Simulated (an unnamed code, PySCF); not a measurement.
This unnamed-code input computes a CCSD(T)/cc-pVDZ energy:

Unnamed-code input:
```yaml
crystal:
  periodic: [false, false, false]
  atoms:
    - {symbol: C, position_ang: [-0.00677442, 1.13492425, 0.30903550]}
    - {symbol: C, position_ang: [0.00621328, -1.13287317, 0.31648329]}
    - {symbol: C, position_ang: [0.74276151, 0.00321406, -0.31659517]}
    - {symbol: C, position_ang: [-0.74219232, -0.00529457, -0.31789940]}
    - {symbol: H, position_ang: [-0.00831064, 1.23676748, 1.39372236]}
    - {symbol: H, position_ang: [-0.01170322, 2.07740938, -0.22784986]}
    - {symbol: H, position_ang: [0.00580282, -1.22760088, 1.40181571]}
    - {symbol: H, position_ang: [0.01209977, -2.07885887, -0.21420004]}
    - {symbol: H, position_ang: [1.42548386, 0.00439170, -1.14856569]}
    - {symbol: H, position_ang: [-1.42342090, -0.01193223, -1.15106786]}
basis:
  gaussian:
    orbitals: cc-pVDZ
magnetization: {spin_polarized: false}
correlation: {method: ccsd_t, electrons: outside_noble_gas}
```

Write an input for the same energy in PySCF and say what it gives.


```python
from pyscf import gto, scf, mp, cc as ccmod

mol = gto.M(
    atom='''
    C    -0.00677442    1.13492425    0.30903550
    C     0.00621328   -1.13287317    0.31648329
    C     0.74276151    0.00321406   -0.31659517
    C    -0.74219232   -0.00529457   -0.31789940
    H    -0.00831064    1.23676748    1.39372236
    H    -0.01170322    2.07740938   -0.22784986
    H     0.00580282   -1.22760088    1.40181571
    H     0.01209977   -2.07885887   -0.21420004
    H     1.42548386    0.00439170   -1.14856569
    H    -1.42342090   -0.01193223   -1.15106786
    ''',
    basis='cc-pvdz',
    charge=0,
    spin=0,
    verbose=4,
)

mf = scf.RHF(mol)
mf.conv_tol = 1e-10
mf.max_cycle = 100
mf.kernel()
mp2 = mp.MP2(mf, frozen=4).run()
cc = ccmod.CCSD(mf, frozen=4)
cc.max_cycle = 100
cc.kernel()
et = cc.ccsd_t()
print(f'E(CCSD(T)) = {cc.e_tot + et:.9f}')
```
It gives -155.49215 Eh, and the unnamed code -155.49215 Eh, a difference of 0.00 mEh.
